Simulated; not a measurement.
Bulk modulus of chalcopyrite CdSnP2 at several levels of theory

No measured value is used here.

```tsv
level (code)	value (GPa)	cell (Å³/atom)
LDA	69.8	24.37
PBE	57.1	26.19
revPBE	53.0	26.79
RPBE	51.5	27.02
PBE-D3(BJ)	63.4	25.22
PBE-D4	63.6	25.21
rVV10	56.5	26.48
r²SCAN	64.9	25.52
r²SCAN+rVV10	67.5	25.22
```

LDA, PBE, revPBE, RPBE, PBE-D3(BJ), PBE-D4, rVV10, r²SCAN, r²SCAN+rVV10: the relaxation could not lower the start's symmetry, so the cell can be a saddle point above a distorted one. Each level is taken at its own relaxed cell. Cutoffs differ between the levels. The program's density-functional and Hartree–Fock values are scalar-relativistic unless marked +SOC, with PAW data made under PBE.

The program is a first-principles code.
